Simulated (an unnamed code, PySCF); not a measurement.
Pulling on the C2–S3 bond in COS (SMILES O=C=S) (multiplicity 1 held, fragments rigid). Energies count from the point at 1.562 Å.
Geometry at that point (charge 0, multiplicity 1):
```csv
atom,x (Å),y (Å),z (Å)
O,0.0000,0.0000,-1.6805
C,0.0000,0.0000,-0.5250
S,0.0000,0.0000,1.0371
```

Restricted levels (R-, RO-) in cc, def2 and unpolarised 6-31G sets keep to the state of the molecule at rest. Unrestricted levels (U-) break spin symmetry where that is lower. Curves can end on different states.

Rows in 3-21G, STO-3G carry no dispersion term and start afresh at each structure.

Codes used: the unnamed code with Gaussian orbitals; PySCF for 3-21G rows, STO-3G rows. Each number belongs to the level named beside it.

Task: One of these levels gives 100.01 kcal/mol for the energy at R = 4.999 Å. Name it.
(A) R-HF/STO-3G
(B) R-HF/3-21G
(C) R-r2SCAN/cc-pV(T+d)Z
(D) U-PBE/cc-pV(T+d)Z

Result: D, U-PBE/cc-pV(T+d)Z. The others give 91.07 (R-HF/STO-3G), 62.81 (R-HF/3-21G), 134.84 (R-r2SCAN/cc-pV(T+d)Z)

Doubts at one or more of the structures used: a restricted determinant that unrestricted orbitals would lower (R-HF/STO-3G, R-HF/3-21G, R-r2SCAN/cc-pV(T+d)Z); a spin-contaminated determinant (U-PBE/cc-pV(T+d)Z).
